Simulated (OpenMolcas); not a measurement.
# [BH3]− (SMILES [BH3-]), step by step

We compute a series of 10 runs (UHF/ANO-RCC-VTZP, CASSCF(7,7)/ANO-RCC-VTZP, CASPT2(7,7)/ANO-RCC-VTZP, CASPT2[IPEA 0.15](7,7)/ANO-RCC-VTZP, PC-NEVPT2(7,7)/ANO-RCC-VTZP, MRCI(7,7)/ANO-RCC-VTZP, MC-PDFT[tBLYP](7,7)/ANO-RCC-VTZP, RASPT2(7,11)/ANO-RCC-VTZP) of [BH3]−. 

Program for the calculation: OpenMolcas 26.06.

1 further run of the same task is left out (it didn't finish).

### 1 The molecule

The species is [BH3]− (4 atoms), meant as a doublet with charge -1. SMILES: `[BH3-]`. The shape is that of a GFN2-xTB optimisation.

Bond lengths: B1–H2 1.254 Å, B1–H3 1.254 Å, B1–H4 1.254 Å. Angles: H2–B1–H3 111.5°, H2–B1–H4 111.5°, H3–B1–H4 111.5°.

### 2 The energy at UHF/ANO-RCC-VTZP (DKH2, RICD fitting, scramble 0.25) (run 1)

step1.input reads:

```
&GATEWAY
  Coord
  4
  angstrom
  B        0.150430      -0.037330      -0.233800
  H        0.917080       0.452560       0.628490
  H       -0.279230      -1.161080       0.118390
  H       -0.788270       0.745860      -0.513080
  Basis
  ANO-RCC-VTZP
  Group
  NoSym
  RICD

&SEWARD

&SCF
  UHF
  Charge
  -1
  Spin
  2
  Scramble
  0.25
  PrOrbitals
  0
```

Started as:

```sh
$ export MOLCAS_MEM=1860
$ pymolcas step1.input > step1.log
```

Standard output, cut to the lines that bear on the results:

```text
--- Start Module: gateway ---
[...]
--- Stop Module: gateway /rc=_RC_ALL_IS_WELL_ ---
--- Start Module: seward ---
[...]
      Basis functions           72
--- Stop Module: seward /rc=_RC_ALL_IS_WELL_ ---
--- Start Module: scf ---
[...]
       Convergence after  15 Iterations
[...]
::    Total SCF energy                                -26.3654846550
[...]
      Total spin, S                                     0.5037924598
[...]
      Total electronic charge=    9.000000
      Total            charge=   -1.000000
[...]
      Dipole Moment (debye):
      Origin of the operator (angstrom)=    0.1072   -0.0266   -0.1666
                   X= -1.8688E-01               Y=  4.6394E-02               Z=  2.9416E-01           Total=  3.5157E-01
      Center of Charge (angstrom)
[...]
--- Stop Module: scf /rc=_RC_ALL_IS_WELL_ ---
[...]
```

Run time: 2.5 s. Hardware: 1 thread of Intel Xeon 6975P-C (Granite Rapids), shared host; peak memory 0.079 GiB.

### 3 The excited states at CASSCF(7,7)/ANO-RCC-VTZP (DKH2, RICD fitting, 3 states averaged) (run 2)

step2.inp reads:

```
>>> EXPORT MOLCAS_PRINT=2

&gateway
 coord
 4
 angstrom
 B        0.150430      -0.037330      -0.233800
 H        0.917080       0.452560       0.628490
 H       -0.279230      -1.161080       0.118390
 H       -0.788270       0.745860      -0.513080
 basis
 ANO-RCC-VTZP
 group
 NoSym
 ricd

&seward

&rasscf
 fileorb
 $CurrDir/step1.UnaOrb
 spin
 2
 nactel
 7 0 0
 inactive
 1
 ras2
 7
 ciroot
 3 3 1
 orblisting
 Nothing
 orbappear
 Compact
```

Started as:

```sh
$ export MOLCAS_MEM=1860
$ pymolcas step2.inp > step2.log
```

Standard output, cut to the lines that bear on the results:

```text
--- Start Module: gateway ---
[...]
--- Stop Module: gateway /rc=_RC_ALL_IS_WELL_ ---
--- Start Module: seward ---
[...]
      Basis functions           72
--- Stop Module: seward /rc=_RC_ALL_IS_WELL_ ---
--- Start Module: rasscf ---
[...]
      Number of active orbitals                  7
[...]
      Spin quantum number                      0.5
[...]
      Active orbitals                            7
[...]
      Number of CSFs                           784
[...]
      Number of root(s) required                 3
[...]
      Convergence after 27 iterations
[...]
      printout of CI-coefficients larger than  0.05 for root  1
      energy=     -26.398963
      conf/sym  1111111     Coeff  Weight
             1  222u000  -0.98181 0.96396
           110  202u020  -0.06060 0.00367
           133  022u002  -0.06147 0.00378
[...]
      Natural orbitals and occupation numbers for root  1
      sym 1:   1.976365   1.976344   1.984987   1.000281   0.020912   0.020568   0.020542
      Natural orbitals and occupation numbers for root  2
      sym 1:   1.953238   1.011035   1.980509   1.982929   0.029921   0.022123   0.020244
      Natural orbitals and occupation numbers for root  3
      sym 1:   1.013778   1.961664   1.971808   1.981867   0.025471   0.024651   0.020762
      ************************************************************************************************************************
      *                                                    Final results                                                     *
[...]
::    RASSCF root number  1 Total energy:    -26.39896271
::    RASSCF root number  2 Total energy:    -26.18484438
::    RASSCF root number  3 Total energy:    -26.18472938
[...]
      Total electronic charge=    9.000000
      Total            charge=   -1.000000
[...]
      Dipole Moment (debye):
      Origin of the operator (angstrom)=    0.1072   -0.0266   -0.1666
                   X= -6.9514E-01               Y=  7.2722E-01               Z=  2.9548E+00           Total=  3.1214E+00
      Center of Charge (angstrom)
[...]
--- Stop Module: rasscf /rc=_RC_ALL_IS_WELL_ ---
[...]
```

Run time: 4.5 s. Hardware: 1 thread of Intel Xeon 6975P-C (Granite Rapids), shared host; peak memory 0.08 GiB.

The roots found:

| excited state | energy (eV) |
| --- | --- |
| 1 | 5.826 |
| 2 | 5.830 |

Runs 3 to 8 aren't shown in full; the table further down has their settings and results.

### 4 A calculation of the kind “spin-orbit” at CASSCF(7,7)/ANO-RCC-VTZP (DKH2, RICD fitting, 3 states averaged, second multiplicity 4, second roots 4) (run 9)

step9.inp reads:

```
&GATEWAY
  Coord
  4
  angstrom
  B        0.150430      -0.037330      -0.233800
  H        0.917080       0.452560       0.628490
  H       -0.279230      -1.161080       0.118390
  H       -0.788270       0.745860      -0.513080
  Basis=ANO-RCC-VTZP
  Group=NoSym
  RICD
  AMFI
  AngMom=0.0 0.0 0.0

&SEWARD

&RASSCF
  FileOrb=$CurrDir/step2.RasOrb
  Spin=2
  Nactel=7 0 0
  Inactive=1
  Ras2=7
  CIRoot=3 3 1
  OrbListing=Nothing
  OrbAppear=Compact
>>> COPY $Project.JobIph JOB001

&RASSCF
  FileOrb=$CurrDir/step2.RasOrb
  Spin=4
  Nactel=7 0 0
  Inactive=1
  Ras2=7
  CIRoot=4 4 1
  OrbListing=Nothing
  OrbAppear=Compact
>>> COPY $Project.JobIph JOB002

&RASSI
  NrOfJobIphs=2 all
  SpinOrbit
  SOCoupling=0
```

Started as:

```sh
$ export MOLCAS_MEM=1860
$ pymolcas step9.inp > step9.log
```

Standard output:

```text
--- Start Module: gateway ---

                                              &GATEWAY

                       available to each process: 1.9 GB of memory, 1 thread

++    Symmetry information:
      ---------------------

                    Character Table for C1

                             E
                    a        1  x, y, xy, Rz, z, xz, Ry, yz, Rx, I
--

++    Basis set information:
      ----------------------

      Basis set label: B.ANO-RCC...4S3P2D1F.

      Electronic valence basis set:
      ------------------
      Associated Effective Charge   5.000000 au
      Associated Actual Charge      5.000000 au
      Nuclear Model: Point charge

      Shell  nPrim  nBasis  Cartesian Spherical Contaminant
         s      14       4        X
         p       9       3        X
         d       5       2                 X
         f       3       1                 X

      Basis set label: H.ANO-RCC...3S2P1D.

      Electronic valence basis set:
      ------------------
      Associated Effective Charge   1.000000 au
      Associated Actual Charge      1.000000 au
      Nuclear Model: Point charge

      Shell  nPrim  nBasis  Cartesian Spherical Contaminant
         s       8       3        X
         p       4       2        X
         d       3       1                 X
--

++    Molecular structure info:
      -------------------------

                    ************************************************
                    **** Cartesian Coordinates / bohr, angstrom ****
                    ************************************************

     Center  Label                x              y              z                     x              y              z
        1      B1               0.284272      -0.070543      -0.441818              0.150430      -0.037330      -0.233800
        2      H2               1.733030       0.855214       1.187674              0.917080       0.452560       0.628490
        3      H3              -0.527668      -2.194123       0.223725             -0.279230      -1.161080       0.118390
        4      H4              -1.489614       1.409471      -0.969581             -0.788270       0.745860      -0.513080

                    ***************************************
                    *    InterNuclear Distances / bohr    *
                    ***************************************

               1 B1            2 H2            3 H3            4 H4
    1 B1       0.000000
    2 H2       2.368791        0.000000
    3 H3       2.368920        3.916429        0.000000
    4 H4       2.369736        3.917446        3.916020        0.000000

                    *******************************************
                    *    InterNuclear Distances / angstrom    *
                    *******************************************

               1 B1            2 H2            3 H3            4 H4
    1 B1       0.000000
    2 H2       1.253510        0.000000
    3 H3       1.253579        2.072485        0.000000
    4 H4       1.254010        2.073023        2.072268        0.000000

                    **************************************
                    *    Valence Bond Angles / degree    *
                    **************************************
                          Atom centers                 Phi
                      2 H2       1 B1       3 H3       111.51
                      2 H2       1 B1       4 H4       111.53
                      3 H3       1 B1       4 H4       111.46
--

            Nuclear Potential Energy              7.09735120 au

--- Stop Module: gateway /rc=_RC_ALL_IS_WELL_ ---

--- Start Module: seward ---

                                              &SEWARD

                       available to each process: 1.9 GB of memory, 1 thread

               SEWARD will generate:
                  Multipole Moment integrals up to order  2
                  Kinetic Energy integrals
                  Nuclear Attraction integrals (point charge)
                  One-Electron Hamiltonian integrals
                  Velocity integrals
                  Relativistic Douglas-Kroll-Hess integrals:
                    - Parametrization         : EXP
                    - DKH order of Hamiltonian: 2
                    - DKH order of Properties : 0
                         - multipole moment operators
                         - electric potential operators
                         - contact operators
                  Orbital angular momentum around (  0.0000   0.0000   0.0000 )
                  Velocity quadrupole around (  0.2026  -0.0503  -0.3149 )
                  Atomic mean-field integrals
                  RI decomposed two-electron repulsion integrals stored Cholesky style
                   - acCD auxiliary basis
                   - CD Threshold:   1.00E-04

                   Integrals are discarded if absolute value <: 1.00E-14
                   Integral cutoff threshold is set to       <: 1.00E-16

            Nuclear Potential Energy              7.09735120 au

      Basis set specifications :
      Symmetry species         a
      Basis functions           72

--- Stop Module: seward /rc=_RC_ALL_IS_WELL_ ---

--- Start Module: rasscf ---

                                              &RASSCF

                       available to each process: 1.9 GB of memory, 1 thread

      Header of the ONEINT file:
      --------------------------

      OrdInt status: non-squared

[... 9 lines left out ...]
      Nuclear repulsion energy =    7.09735120
[... 77 lines left out ...]
      Convergence after  5 iterations
[... 11 lines left out ...]
      energy=     -26.398964
[... 6 lines left out ...]
      energy=     -26.184844
[... 10 lines left out ...]
      energy=     -26.184729
[... 11 lines left out ...]
      Natural orbitals and occupation numbers for root  2
[... 9 lines left out ...]
++    Final optimization conditions:
[... 16 lines left out ...]
::    RASSCF root number  1 Total energy:    -26.39896413
[... 2 lines left out ...]
      Von Neumann Entropy (Root   1) =  0.74917
[... 118 lines left out ...]
      Dipole Moment (debye):
[... 152 lines left out ...]
      Natural orbitals for root   1 are written to the RASORB.1 file
[... 2 lines left out ...]
      Spin density orbitals for root   1 are written to the SPDORB.1 file
[... 29 lines left out ...]
      Nuclear repulsion energy =    7.09735120
[... 77 lines left out ...]
      Convergence after 72 iterations
[... 11 lines left out ...]
      energy=     -26.181935
[... 10 lines left out ...]
      energy=     -26.179786
[... 8 lines left out ...]
      energy=     -26.158135
[... 10 lines left out ...]
      energy=     -26.147559
[... 11 lines left out ...]
      Natural orbitals and occupation numbers for root  2
[... 9 lines left out ...]
      *                                                    Final results                                                     *
[... 16 lines left out ...]
      Final state energy(ies):
[... 4 lines left out ...]
::    RASSCF root number  3 Total energy:    -26.15813495
[... 30 lines left out ...]
      Dipole Moment (debye):
[... 54 lines left out ...]
      NBO analysis, and just that ONLY, did not converge to a
[... 34 lines left out ...]
      Dipole Moment (debye):
[... 54 lines left out ...]
      NBO analysis, and just that ONLY, did not converge to a
[... 34 lines left out ...]
      Dipole Moment (debye):
[... 54 lines left out ...]
      NBO analysis, and just that ONLY, did not converge to a
[... 34 lines left out ...]
      Dipole Moment (debye):
[... 54 lines left out ...]
      NBO analysis, and just that ONLY, did not converge to a
[... 7 lines left out ...]
      Natural orbitals for root   2 are written to the RASORB.2 file
[... 2 lines left out ...]
      Spin density orbitals for root   1 are written to the SPDORB.1 file
[... 2 lines left out ...]
      Spin density orbitals for root   4 are written to the SPDORB.4 file
[... 119 lines left out ...]
::    RASSI State    3     Total energy:     -26.18472871742398
[... 2 lines left out ...]
::    RASSI State    6     Total energy:     -26.15813494591332
[... 52 lines left out ...]
 A comparison between the dipole oscillator strengths in
[... 8 lines left out ...]
 O_p : dipole oscillator strength in velocity gauge
[... 38 lines left out ...]
::    SO-RASSI State    1     Total energy:     -26.39896413447128
[... 2 lines left out ...]
::    SO-RASSI State    4     Total energy:     -26.18484413915153
[... 2 lines left out ...]
::    SO-RASSI State    7     Total energy:     -26.18193464432709
[... 2 lines left out ...]
::    SO-RASSI State   10     Total energy:     -26.18193463199043
[... 2 lines left out ...]
::    SO-RASSI State   13     Total energy:     -26.17978597691837
[... 2 lines left out ...]
::    SO-RASSI State   16     Total energy:     -26.15813494647383
[... 2 lines left out ...]
::    SO-RASSI State   19     Total energy:     -26.14755932734095
[... 2 lines left out ...]
::    SO-RASSI State   22     Total energy:     -26.14755932299878
[... 13 lines left out ...]
 Weights of the five most important spin-orbit-free states for each spin-orbit state.

 SO State  Total energy (au)           Spin-free states, spin, and weights
 -------------------------------------------------------------------------------------------------------
    1        -0.000000       1 0.5  1.0000    2 0.5  0.0000    3 0.5  0.0000    7 1.5  0.0000    4 1.5  0.0000
    2        -0.000000       1 0.5  1.0000    2 0.5  0.0000    3 0.5  0.0000    7 1.5  0.0000    4 1.5  0.0000
    3         0.214120       2 0.5  0.9955    3 0.5  0.0045    4 1.5  0.0000    5 1.5  0.0000    7 1.5  0.0000
[... 18 lines of this table left out ...]
   22         0.251405       7 1.5  1.0000    6 1.5  0.0000    5 1.5  0.0000    2 0.5  0.0000    3 0.5  0.0000
 -------------------------------------------------------------------------------------------------------

      ****************************************************************************************************
      *                                    Special properties section                                    *
      ****************************************************************************************************

++ Dipole transition strengths (SO states):
   ----------------------------------------
        for osc. strength at least   1.00000000E-05

      From   To        Osc. strength     Einstein coefficients Ax, Ay, Az (sec-1)    Total A (sec-1)
     -----------------------------------------------------------------------------------------------
         1    3       3.06017544E-04  3.34350939E+04  3.69804050E+05  4.75481420E+04  4.50787286E+05
         1    5       3.04960443E-04  2.86384244E+05  7.30068013E+04  9.03256600E+04  4.49716705E+05
         2    4       3.06017544E-04  3.34350939E+04  3.69804050E+05  4.75481420E+04  4.50787286E+05
[... 90 lines of this table left out ...]
        18   22       2.47249749E-02  3.00343534E+04  5.26692677E+04  6.14661429E+03  8.88502354E+04
     -----------------------------------------------------------------------------------------------
--

++ Velocity transition strengths (SO states):
   ------------------------------------------
        for osc. strength at least   1.00000000E-05

      From   To        Osc. strength     Einstein coefficients Ax, Ay, Az (sec-1)    Total A (sec-1)
     -----------------------------------------------------------------------------------------------
         1    3       1.68967637E-04  1.83168625E+04  2.04224247E+05  2.63611638E+04  2.48902274E+05
         1    5       1.68123404E-04  1.58073735E+05  4.03295690E+04  4.95236150E+04  2.47926919E+05
         2    4       1.68967637E-04  1.83168625E+04  2.04224247E+05  2.63611638E+04  2.48902274E+05
[... 100 lines of this table left out ...]
        18   22       2.59050134E-02  2.74870033E+04  6.15133422E+04  4.09040776E+03  9.30907533E+04
     -----------------------------------------------------------------------------------------------
--

++ Length and velocity gauge comparison (SO states):

 --------------------------------------------------
 A comparison between the dipole oscillator strengths in
 length and velocity gauge will be performed

     All dipole oscillator differences above the tolerance of   1.00000000E-01  will be printed

 Due to basis set deficiency these oscillator may be problematic

 The tolerance is defined as ABS(1-O_l/O_v)
 O_l : dipole oscillator strength in length gauge
 O_p : dipole oscillator strength in velocity gauge
 --------------------------------------------------

  Problematic transitions have been found

      From   To       Difference (%) Osc. st. (len.) Osc. st. (vel.)
     ---------------------------------------------------------------
         1    3            81.110152  3.06017544E-04  1.68967637E-04
         1    5            81.390833  3.04960443E-04  1.68123404E-04
         2    4            81.110152  3.06017544E-04  1.68967637E-04
         2    6            81.390833  3.04960443E-04  1.68123404E-04
         3    5      ---------------  1.37853418E-05 below threshold
         4    6      ---------------  1.37853418E-05 below threshold
         7    9      --------------- below threshold  3.64048618E-03
         7   10      --------------- below threshold  1.69338988E-03
         7   11            96.403721  6.21257993E-05  1.72750237E-03
         7   12            96.402278  1.78064260E-04  4.94936148E-03
         7   13            96.402333  6.61839855E-03  1.83963628E-01
[... 8 lines of this table left out ...]
         7   22            28.297521  1.55675627E-04  2.17113312E-04
         8    9      --------------- below threshold  1.69334934E-03
         8   10      --------------- below threshold  3.63894399E-03
         8   11            96.402278  1.78090712E-04  4.95009664E-03
         8   12            96.403722  6.20893382E-05  1.72648878E-03
         8   13            96.401932  1.03798450E-04  2.88483833E-03
[... 32 lines of this table left out ...]
        10   22            28.565254  2.12692786E-05  2.97744161E-05
        11   13      --------------- below threshold  3.25457569E-03
        11   14      --------------- below threshold  4.32944870E-03
        11   15            92.487805  4.33598790E-04  5.77193167E-03
        11   16            92.471819  6.77940183E-04  9.00536537E-03
        11   17            92.427746  1.56166713E-04  2.06235427E-03
        11   18            92.488296  9.01606780E-04  1.20026927E-02
        11   19            56.893069  1.21950693E-01  2.82902748E-01
        11   21      --------------- below threshold  2.25225280E-05
        11   22            56.892248  2.14170661E-04  4.96826333E-04
        12   13      --------------- below threshold  4.32944948E-03
        12   14      --------------- below threshold  3.25457388E-03
        12   15            92.471819  6.77940346E-04  9.00536753E-03
        12   16            92.487805  4.33598801E-04  5.77193181E-03
        12   17            92.488296  9.01606675E-04  1.20026913E-02
        12   18            92.427746  1.56166645E-04  2.06235337E-03
        12   20            56.893069  1.21950693E-01  2.82902748E-01
        12   21            56.892248  2.14170649E-04  4.96826305E-04
        12   22      --------------- below threshold  2.25226864E-05
        13   15            92.478284  8.36259456E-04  1.11179344E-02
        13   16            92.480008  2.21683901E-04  2.94792717E-03
        13   17            92.484323  6.08185751E-04  8.09222871E-03
        13   18            92.469388  5.03464554E-04  6.68557300E-03
        13   19      --------------- below threshold  2.25346895E-05
        13   20            56.892643  2.14160501E-04  4.96807308E-04
        13   21            56.893099  1.21950145E-01  2.82901676E-01
        14   15            92.480008  2.21683939E-04  2.94792767E-03
        14   16            92.478284  8.36259645E-04  1.11179369E-02
        14   17            92.469388  5.03464459E-04  6.68557174E-03
        14   18            92.484323  6.08185619E-04  8.09222696E-03
        14   19            56.892643  2.14160513E-04  4.96807336E-04
        14   20      --------------- below threshold  2.25348525E-05
        14   22            56.893099  1.21950145E-01  2.82901676E-01
     ---------------------------------------------------------------

 Number of problematic transitions =                    90

--

 Electric-dipole - electric-octupole not included
--- Stop Module: rassi /rc=_RC_ALL_IS_WELL_ ---

.##################.
.# Happy landing! #.
.##################.

    Timing: Wall=10.50 User=9.49 System=0.98
```

Wall time 11 s (1 thread of Intel Xeon 6975P-C (Granite Rapids), shared host); peak memory 0.083 GiB.

The roots found:

| excited state | energy (eV) | strength | label |
| --- | --- | --- | --- |
| 1 | 5.827 | 0.0003 | doublet |
| 2 | 5.830 | 0.0003 | doublet |
| 3 | 5.906 | 0.0000 | quartet |
| 4 | 5.964 | 0.0000 | quartet |
| 5 | 6.553 | 0.0000 | quartet |
| 6 | 6.841 | 0.0000 | quartet |

(Continued in part 2 of 2.)
